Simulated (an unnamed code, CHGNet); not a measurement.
# Equilibrium lattice constant a of InSe (R3m, No. 160) at several levels of theory

No measured value is used here.

| level (code) | value (Å) |
|---|---|
| CHGNet 0.3.0 (CHGNet) | [?] |
| CHGNet-r²SCAN (CHGNet) | 4.162 |
| LDA (unnamed code) | 3.973 |
| PBE (unnamed code) | [?] |
| PBEsol (unnamed code) | 4.009 |
| PBE-D3(BJ) (unnamed code) | 4.037 |
| PBE-D4 (unnamed code) | 4.034 |

Problem. Complete the blanks.

Solution. 
- CHGNet 0.3.0 (CHGNet), value (Å): 4.125
- PBE (unnamed code), value (Å): 4.087

The unnamed code's density-functional and Hartree–Fock values are scalar-relativistic unless marked +SOC, with PAW data made under PBE.

Machine-learned potentials (CHGNet 0.3.0, CHGNet-r²SCAN) are trained on DFT data, which may include these solids.
